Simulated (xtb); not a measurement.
C$_{4}$H$_{4}$N, charge +1, triplet, geometry from GFN2-xTB of the parent state (a state made from the parent by changing its charge; the spin is typed, not shown lowest); GFN0-xTB (xtb).

Here is a job for xtb.
```
$ xtb mol.xyz --gfn 0 --chrg 1 --uhf 2 --json

# file mol.xyz
9

H     -0.00306512     0.07735829     2.15139521
N     -0.00173582     0.06478905     1.14577413
C     -0.00544177     1.14296516     0.34032033
C      0.00416020    -1.05198339     0.35633521
C     -0.00219146     0.77883833    -0.96507126
C      0.00402130    -0.64308464    -0.94873942
H      0.00794089    -2.03683772     0.77993376
H     -0.00387345     1.41173950    -1.82730995
H      0.00785878    -1.26619621    -1.82150703
```

The log (banner, timings and long lists left out):

```
   ID    Z sym.   atoms
    1    1 H      1, 7-9
    2    7 N      2
    3    6 C      3-6

           -------------------------------------------------
          |                Calculation Setup                |
           -------------------------------------------------

           -------------------------------------------------
          |                 G F N 0 - x T B                 |
           -------------------------------------------------

          ...................................................
          :                      SETUP                      :
          :.................................................:
          :  # basis functions                  28          :
          :  # atomic orbitals                  28          :
          :  # shells                           18          :
          :  # electrons                        24          :
          :  electronic temp.          300.0000000     K    :
          :  accuracy                    1.0000000          :
          :  -> integral cutoff          0.2500000E+02      :
          :  -> integral neglect         0.1000000E-07      :
          ...................................................

         :::::::::::::::::::::::::::::::::::::::::::::::::::::
         ::                     SUMMARY                     ::
         :::::::::::::::::::::::::::::::::::::::::::::::::::::
         :: total energy             -11.711197307583 Eh    ::
         :: gradient norm              0.089510689024 Eh/a0 ::
         :: HOMO-LUMO gap              4.368705514165 eV    ::
         ::.................................................::
         :: H0 energy                -13.268617190545 Eh    ::
         :: repulsion energy           0.233340140909 Eh    ::
         :: electrostat energy         1.350413290160 Eh    ::
         :: -> Gsolv                   0.000000000000 Eh    ::
         ::    -> Gsasa                0.000000000000 Eh    ::
         ::    -> Gshift               0.000000000000 Eh    ::
         :: dispersion energy         -0.001883393604 Eh    ::
         :: short-range corr.         -0.024450154502 Eh    ::
         :: add. restraining           0.000000000000 Eh    ::
         :: total charge               1.000000000000 e     ::
         :::::::::::::::::::::::::::::::::::::::::::::::::::::

           -------------------------------------------------
          |                Property Printout                |
[...]
      -------------------------------------------------------------
                  HL-Gap            0.1605470 Eh            4.3687 eV
             Fermi-level            0.0000000 Eh            0.0000 eV

     #   Z          covCN         q      C6AA      α(0)
     1   1 H        0.860     0.468     0.373     0.957
     2   7 N        2.805    -0.734    38.832     9.331
     3   6 C        2.177     0.416    22.378     7.640
     4   6 C        3.048     0.289    23.273     7.888
     5   6 C        3.028    -0.046    30.642     9.052
     6   6 C        3.093    -0.044    30.519     9.028
     7   1 H        0.926     0.186     1.171     1.693
     8   1 H        0.927     0.236     0.933     1.511
     9   1 H        0.926     0.229     0.964     1.535

 Mol. C6AA /au·bohr⁶  :        928.209757
 Mol. C8AA /au·bohr⁸  :      23316.415413
 Mol. α(0) /au        :         48.633336

Wiberg/Mayer (AO) data.
largest (>0.10) Wiberg bond orders for each atom

 ---------------------------------------------------------------------------
     #   Z sym  total        # sym  WBO       # sym  WBO       # sym  WBO
 ---------------------------------------------------------------------------
     1   1 H    0.974 --     2 N    0.942
     2   7 N    3.629 --     3 C    1.305     4 C    1.204     1 H    0.942
     3   6 C    2.980 --     5 C    1.353     2 N    1.305     4 C    0.167
                             6 C    0.115
     4   6 C    3.749 --     6 C    1.332     2 N    1.204     7 H    0.972
                             3 C    0.167
     5   6 C    3.954 --     6 C    1.463     3 C    1.353     8 H    0.973
     6   6 C    3.963 --     5 C    1.463     4 C    1.332     9 H    0.970
                             3 C    0.115
     7   1 H    0.987 --     4 C    0.972
     8   1 H    0.990 --     5 C    0.973
     9   1 H    0.986 --     6 C    0.970
 ---------------------------------------------------------------------------

Topologies differ in total number of bonds
Writing topology from bond orders to xtbtopo.mol

 dipole moment from electron density (au)
     X       Y       Z
  -0.0002  -0.2952   1.1450  total (Debye):    3.005

           -------------------------------------------------
          | TOTAL ENERGY              -11.711197307583 Eh   |
          | GRADIENT NORM               0.089510689024 Eh/α |
          | HOMO-LUMO GAP               4.368705514165 eV   |
           -------------------------------------------------

normal termination of xtb
```
